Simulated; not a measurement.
Elastic constant C44 (GPa) of solids drawn from the class of intermetallic compounds, at two levels: PBE (plane waves, PAW), and PBEsol (PAW).

| solid | PBE | PBEsol | shift (%) |
|---|---|---|---|
| antifluorite Mg₂Ge | 41.8 | 44.0 | +5.3 |
| CsCl-type CuZn | 82.3 | 96.4 | +17.1 |
| L1₂ (Cu3Au-type) Ni₃Fe | 129 | 149 | +15.5 |
| L1₂ (Cu3Au-type) Al₃Sc | 70.5 | 76.8 | +8.9 |
| L1₂ (Cu3Au-type) Pt₃Ti | 137 | 156 | +13.9 |
| fluorite PtAl₂ | 44.6 | 46.8 | +4.9 |
| CsCl-type RuAl | 126 | 137 | +8.7 |
| fluorite AuAl₂ | 48.9 | 52.1 | +6.5 |
| L1₀ (CuAu-type) CuAu | 58.9 | 71.7 | +22 |
| CsCl-type PdIn | 43.3 | 57.0 | +32 |

The shifts run from +4.9 % to +32 %, with a median of +11.4 %.

Over all 10 rows PBEsol is the larger in 10.

The program's runs of these crystals have no spin polarisation, but for L1₂ (Cu3Au-type) Ni3Fe.

Density-functional runs with spin start from parallel moments for L1₂ (Cu3Au-type) Ni3Fe.

Spin–orbit coupling is left out, also for the solids with elements from indium on (L1₂ (Cu3Au-type) Pt3Ti, fluorite PtAl2, fluorite AuAl2, L1₀ (CuAu-type) CuAu, CsCl-type PdIn); its size isn't shown.

Each level is taken at its own relaxed cell. The program's density-functional and Hartree–Fock values are scalar-relativistic unless marked +SOC, with PAW data made under PBE.
